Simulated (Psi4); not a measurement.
**SOF2 (thionyl fluoride) at HSE06/aug-cc-pVDZ**

What is the vertical ionisation energy of SOF2 (thionyl fluoride) at HSE06/aug-cc-pVDZ? 

Program for the calculation: Psi4 1.11.

**1. Starting point**

SOF2 has 4 atoms, charge 0, and is taken as a singlet. SMILES: `O=S(F)F`. The shape is that of a PBE0-D4/def2-TZVP optimisation.

Bond lengths: O1–S2 1.419 Å, S2–F3 1.588 Å, S2–F4 1.588 Å. Angles: O1–S2–F3 106.5°, O1–S2–F4 106.4°, F3–S2–F4 93.0°.

**2. Energy and gradient at HSE06/aug-cc-pVDZ**

f2os_ase.py reads:

```python
import numpy as np
from ase.calculators.psi4 import Psi4
from ase import Atoms

atoms = Atoms(['O', 'S', 'F', 'F'], positions=[
    [0.932400, 0.066600, -1.017800],
    [-0.151300, -0.426200, -0.245700],
    [-1.124400, 0.804200, 0.000400],
    [0.343300, -0.444600, 1.263100],
])
calc = Psi4(atoms=atoms, method='hse06', basis='aug-cc-pVDZ', memory='1600MB', num_threads=1, charge=0, multiplicity=1, label='psi4-calc')
calc.psi4.set_options({'puream': True, 'e_convergence': 1e-09, 'd_convergence': 1e-08, 'scf_type': 'pk', 'dft_radial_points': 99, 'dft_spherical_points': 590})
atoms.calc = calc

forces = atoms.get_forces()
print(f'energy: {atoms.get_potential_energy():.6f} eV')
print('forces / eV A^-1')
print(np.round(forces, 5))
```

Started as:

```sh
python f2os_ase.py
```

psi4-calc.dat, cut to the lines that bear on the results:

```text
[...]
  Running in c1 symmetry.
[...]
  Nuclear repulsion =  193.929517133174812
[...]
  Multiplicity = 1
[...]
  Nalpha       = 21
  Nbeta        = 21
[...]
    Number of basis functions: 96
[...]
   @RKS iter   1:  -672.52203850915657    2.88624e-01   7.94584e-03 ADIIS/DIIS
[...]
   @RKS iter  12:  -672.73504054442947   -3.06954e-12   5.79389e-09 DIIS
[...]
    Orbital Energies [Eh]
    ---------------------
    Doubly Occupied:
       1A    -89.293629     2A    -24.839561     3A    -24.839548
       4A    -19.264684     5A     -8.228636     6A     -6.164717
       7A     -6.164153     8A     -6.155497     9A     -1.330208
      10A     -1.269510    11A     -1.133760    12A     -0.746341
      13A     -0.612376    14A     -0.574369    15A     -0.547141
      16A     -0.498021    17A     -0.488113    18A     -0.462739
      19A     -0.421025    20A     -0.392656    21A     -0.342388
[...]
  @RKS Final Energy:  -672.73504054442947
   => Energetics <=
    Nuclear Repulsion Energy =            193.9295171331748122
    One-Electron Energy =               -1315.6080295044482682
    Two-Electron Energy =                 491.1256225622835814
    DFT Exchange-Correlation Energy =     -42.1821507354395280
    Empirical Dispersion Energy =           0.0000000000000000
    VV10 Nonlocal Energy =                  0.0000000000000000
    Total Energy =                       -672.7350405444294665
[...]
 Multipole Moments:
 ------------------------------------------------------------------------------------
     Multipole            Electronic (a.u.)      Nuclear  (a.u.)        Total (a.u.)
 ------------------------------------------------------------------------------------
 L = 1.  Multiply by 2.5417464519 to convert [e a0] to [Debye]
 Dipole X            :         -1.0705163            0.6345250           -0.4359913
 Dipole Y            :         -0.0310310           -0.4738255           -0.5048565
 Dipole Z            :          1.2134030           -1.2061231            0.0072799
 Magnitude           :                                                    0.6670993
[...]
  -Total Gradient:
     Atom            X                  Y                   Z
    ------   -----------------  -----------------  -----------------
       1       -0.043438714393    -0.019656703532     0.031059059500
       2        0.032007309046     0.048090354206     0.010329297356
       3        0.023000751586    -0.028898725267    -0.005781568098
       4       -0.011575126754     0.000535162679    -0.035529257891
[...]
```

On the terminal:

```text
energy: -18306.052880 eV
forces / eV A^-1
[[ 2.23371  1.01079 -1.59712]
 [-1.64588 -2.47291 -0.53115]
 [-1.18275  1.48603  0.2973 ]
 [ 0.59522 -0.02752  1.82699]]
```

Wall time 83 s (1 thread of Intel Xeon Platinum 8259CL at 2.50GHz (Skylake/Cascade Lake), shared host); peak memory 0.88 GiB.

**3. The doublet cation at the same level**

calc.py reads:

```python
import psi4

psi4.set_memory(1600000000)
psi4.set_num_threads(1)
psi4.set_output_file('psi4.out', False)

m = psi4.geometry("""
1 2
O      0.932400     0.066600    -1.017800
S     -0.151300    -0.426200    -0.245700
F     -1.124400     0.804200     0.000400
F      0.343300    -0.444600     1.263100
symmetry c1
""")

options = {'basis': 'aug-cc-pVDZ', 'reference': 'uks', 'puream': True, 'e_convergence': 1e-09, 'd_convergence': 1e-08, 'scf_type': 'pk', 'dft_radial_points': 99, 'dft_spherical_points': 590, 'maxiter': 100}
psi4.set_options(options)

e, wfn = psi4.gradient("hse06", molecule=m, return_wfn=True)
psi4.oeprop(wfn, "MULLIKEN_CHARGES", "DIPOLE", "WIBERG_LOWDIN_INDICES")
print('gradient / Eh bohr^-1')
print(e.np.round(6))
print(f'energy = {wfn.energy():.10f} Eh')
for k, v in sorted(psi4.core.scalar_variables().items()):
    print(f'{k:45s} {v:18.10f}')
```

Started as:

```sh
python calc.py
```

psi4.out, cut to the lines that bear on the results:

```text
[...]
  Running in c1 symmetry.
[...]
  Nuclear repulsion =  193.929517133174812
[...]
  Multiplicity = 2
[...]
  Nalpha       = 21
  Nbeta        = 20
[...]
    Number of basis functions: 96
[...]
   @UKS iter   1:  -672.03029340450553    7.80369e-01   7.79245e-03 ADIIS/DIIS
[...]
   @UKS iter  16:  -672.27946845902807   -2.04636e-12   9.89090e-09 DIIS
[...]
   @S^2 Observed:                7.622534350E-01
[...]
  @UKS Final Energy:  -672.27946845902807
   => Energetics <=
    Nuclear Repulsion Energy =            193.9295171331748122
    One-Electron Energy =               -1302.3787963512074839
    Two-Electron Energy =                 478.0194567958960192
    DFT Exchange-Correlation Energy =     -41.8496460368915422
    Empirical Dispersion Energy =           0.0000000000000000
    VV10 Nonlocal Energy =                  0.0000000000000000
    Total Energy =                       -672.2794684590280667
[...]
  -Total Gradient:
     Atom            X                  Y                   Z
    ------   -----------------  -----------------  -----------------
       1       -0.067100954666    -0.017896620289     0.060297499857
       2        0.055211486558    -0.009188498663    -0.073281620578
       3        0.007672601317     0.012104891920     0.008015824976
       4        0.004218306781     0.015054823899     0.005041984834
[...]
 Multipole Moments:
 ------------------------------------------------------------------------------------
     Multipole            Electronic (a.u.)      Nuclear  (a.u.)        Total (a.u.)
 ------------------------------------------------------------------------------------
 L = 1.  Multiply by 2.5417464519 to convert [e a0] to [Debye]
 Dipole X            :         -0.8008139            0.6345250           -0.1662889
 Dipole Y            :         -0.1848240           -0.4738255           -0.6586495
 Dipole Z            :          0.7478647           -1.2061231           -0.4582584
 Magnitude           :                                                    0.8194339
[...]
```

On the terminal:

```text
gradient / Eh bohr^-1
[[-0.067101 -0.017897  0.060297]
 [ 0.055211 -0.009188 -0.073282]
 [ 0.007673  0.012105  0.008016]
 [ 0.004218  0.015055  0.005042]]
energy = -672.2794684590 Eh
CURRENT ENERGY                                   -672.2794684590
CURRENT REFERENCE ENERGY                         -672.2794684590
DD SOLVATION ENERGY                                 0.0000000000
DFT FUNCTIONAL TOTAL ENERGY                      -672.2794684590
DFT TOTAL ENERGY                                 -672.2794684590
DFT VV10 ENERGY                                     0.0000000000
DFT XC ENERGY                                     -41.8496460369
GRID ELECTRONS ALPHA                               20.9999991526
GRID ELECTRONS BETA                                19.9999990940
GRID ELECTRONS TOTAL                               40.9999982465
NUCLEAR REPULSION ENERGY                          193.9295171332
ONE-ELECTRON ENERGY                             -1302.3787963512
PCM POLARIZATION ENERGY                             0.0000000000
PE ENERGY                                           0.0000000000
SCF ITERATION ENERGY                             -672.2794684590
SCF ITERATIONS                                     16.0000000000
SCF TOTAL ENERGY                                 -672.2794684590
TWO-ELECTRON ENERGY                               478.0194567959
XC GRID RADIAL POINTS                              99.0000000000
XC GRID SPHERICAL POINTS                          590.0000000000
XC GRID TOTAL POINTS                           227965.0000000000
```

It took 1.7 min on 1 thread of Intel Xeon Platinum 8259CL at 2.50GHz (Skylake/Cascade Lake), shared host; peak memory 0.84 GiB.

**4. Outcome**

At HSE06/aug-cc-pVDZ:

| quantity | value |
| --- | --- |
| singlet SOF2: total energy | -672.73504 Eh |
| singlet SOF2: dipole moment | 1.70 D |
| singlet SOF2: HOMO energy | -9.32 eV |
| singlet SOF2: LUMO energy | -1.73 eV |
| singlet SOF2: HOMO–LUMO gap | 7.59 eV |
| singlet SOF2: largest force on an atom | 3.018 eV/Å |
| doublet cation: total energy | -672.27947 Eh |
| doublet cation: HOMO energy (highest over α and β) | -18.88 eV |
| doublet cation: LUMO energy (lowest over α and β) | -15.47 eV |
| doublet cation: ⟨S²⟩ | 0.762 |
| doublet cation: largest force on an atom | 4.742 eV/Å |
| vertical ionisation energy (to the doublet cation) | 12.397 eV |

What this shows: The vertical ionisation energy comes to 12.40 eV (286 kcal/mol). The largest force (singlet SOF2) is 3.02 eV/Å: the shape isn't a stationary point for this species at this level. −ε(HOMO) before ionisation, 9.32 eV, is 3.08 eV below this ionisation energy.
